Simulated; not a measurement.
Input for the program: U-CCSD(T)/cc-pV(T+d)Z on SiH4 (SMILES [SiH4]), a point of a bond scan (R = 2.961 Å). Files ending in .json are basis or fitting sets from the Basis Set Exchange.

Input:
```yaml
crystal:
  periodic: [false, false, false]
  atoms:
    - {symbol: Si, position_ang: [0.00000000, -0.00000000, -0.00000000]}
    - {symbol: H, position_ang: [-0.36728146, -2.29269776, -1.83671240]}
    - {symbol: H, position_ang: [-0.73864197, 1.17247397, -0.52050995]}
    - {symbol: H, position_ang: [1.44017280, 0.32787109, 0.09808491]}
    - {symbol: H, position_ang: [-0.51789009, -0.35399618, 1.34078124]}
basis:
  gaussian:
    orbitals: cc-pV_T+d_Z.json
correlation: {method: ccsd_t, electrons: outside_noble_gas}
scf: {omitted_lower_state_checks: [cluster_reference]}
magnetization: {spin_polarized: true, initial_magnetization: 0}
```

It printed:

```
WARN dft: RAYON_NUM_THREADS=1 ignored (pool sized by the plan → 1); use --threads N
Functional definition: HF
these checks for a lower state are left out or cut short: cluster_reference
integrals: 0.15 GiB planned
530 factors; integrals over basis functions are off by at most 1.4e-3 eV
mean field: 0.16 GiB planned
mean field evaluation 1: about -7920.3580 eV, gradient 8.0e0 eV
mean field evaluation 2: about -7920.3536 eV, gradient 8.0e0 eV
mean field evaluation 4: about -7921.0801 eV, gradient 1.0e0 eV
mean field evaluation 8: about -7921.0881 eV, gradient 5.8e-4 eV
mean field evaluation 16: about -7921.0881 eV, gradient 3.1e-6 eV
mean field evaluation 32: about -7922.5162 eV, gradient 1.8e-1 eV
mean field -7922.51712250 eV, -291.1471341768 hartree, gradient 2.5e-6 eV, S^2 0.879277; 4 other end points of the search recorded, 0 dependent functions left out
5 core orbitals not correlated
reference -7922.51712250 eV, -291.1471341768 hartree; 4, 4 occupied and 86, 86 virtual orbitals, 530 factors
second order -3.23903832 eV of doubles, -0.00000000 eV of singles
coupled cluster: 0.37 GiB planned
cycle   1  -3.76172787 eV  change   -5.2e-1 eV  update   5.8e-2
cycle   2  -3.97945723 eV  change   -2.2e-1 eV  update   2.7e-2
cycle   3  -4.00023061 eV  change   -2.1e-2 eV  update   1.7e-2
cycle   4  -4.01443154 eV  change   -1.4e-2 eV  update   1.4e-2
cycle   5  -4.04927557 eV  change   -3.5e-2 eV  update   1.2e-2
cycle   6  -4.10480533 eV  change   -5.6e-2 eV  update   9.1e-3
cycle   7  -4.12990518 eV  change   -2.5e-2 eV  update   4.6e-3
cycle   8  -4.13824413 eV  change   -8.3e-3 eV  update   2.0e-3
cycle   9  -4.13984420 eV  change   -1.6e-3 eV  update   6.8e-4
cycle  10  -4.13992343 eV  change   -7.9e-5 eV  update   2.6e-4
cycle  11  -4.14007622 eV  change   -1.5e-4 eV  update   1.1e-4
cycle  12  -4.14006049 eV  change    1.6e-5 eV  update   4.2e-5
cycle  13  -4.14004627 eV  change    1.4e-5 eV  update   1.5e-5
cycle  14  -4.14004270 eV  change    3.6e-6 eV  update   5.3e-6
coupled cluster: 0.37 GiB planned
perturbative correction -0.16106630 eV, -0.0059190773 hartree
Total energy: -7926.81823150 eV, -291.3051970173 hartree
Checks for a lower state left out: cluster_reference
```

The calculation finished and met its thresholds. Its determinant has ⟨S²⟩ = 0.88, a mixture of spin states.

Cost: roughly 4 core-seconds.
